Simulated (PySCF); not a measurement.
Input file for PySCF: R-HF/STO-3G on CS, a point of a bond scan (R = 1.685 Å).

```python
from pyscf import gto, scf, dft, mp
from pyscf.data.elements import chemcore

mol = gto.M(
    atom='''
    C    -0.00000000   -0.00000000   -1.11416208
    S     0.00000000    0.00000000    0.57100807
    ''',
    basis='sto-3g',
    charge=0, spin=0, verbose=3, max_memory=1800)
mf = scf.RHF(mol)
mf.conv_tol = 1e-8
mf.max_cycle = 100
mf.kernel()
if not mf.converged:
    mf = mf.newton().run(mf.mo_coeff, mf.mo_occ)
```

The log:

```
converged SCF energy = -430.44046779639
```

The calculation finished and met its thresholds.

Cost: around 0.10 core-seconds (rough).
